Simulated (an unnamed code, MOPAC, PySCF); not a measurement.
Dimer: H2O (SMILES O) (first 3 atoms) with CH5N (SMILES CN); geometry from B3LYP-D3(BJ)/def2-TZVP, rigid monomers moved along the line of their centres of mass till H2···N5 is 2.20 Å.
(charge 0, multiplicity 1):
```xyz
10

O      0.03630     0.48707     0.46076
H     -0.30128     0.52749     1.38020
H     -0.52080    -0.15249     0.00807
C      0.34069    -0.41364     4.10849
N     -0.59413     0.57352     3.55696
H      1.32437    -0.25379     3.66759
H      0.01386    -1.41331     3.82118
H      0.43755    -0.38316     5.19961
H     -0.31423     1.51485     3.80733
H     -1.52859     0.43487     3.92271
```

Monomers are frozen at their geometry in the pair; levels with a basis set take the counterpoise correction. Rows marked so take none.

Rows in 3-21G carry no dispersion term and start afresh at each structure. The state that PM3, PM6 reach isn't checked.

Run with the unnamed code (Gaussian basis) for Hartree–Fock, density functionals and correlated methods; MOPAC for PM3, PM6 (differences of heats of formation); PySCF for 3-21G rows, the dispersion terms.

**Question.** One of these levels gives -6.90 kcal/mol for the interaction energy. Which?
(A) B3LYP/3-21G (no counterpoise)
(B) r2SCAN-D3(BJ)/def2-TZVPPD
(C) PM6
(D) PM3

**Answer.** B, r2SCAN-D3(BJ)/def2-TZVPPD. The others give -1.43 (PM3), -4.37 (PM6), -11.01 (B3LYP/3-21G (no counterpoise))

The unnamed code is a first-principles code.
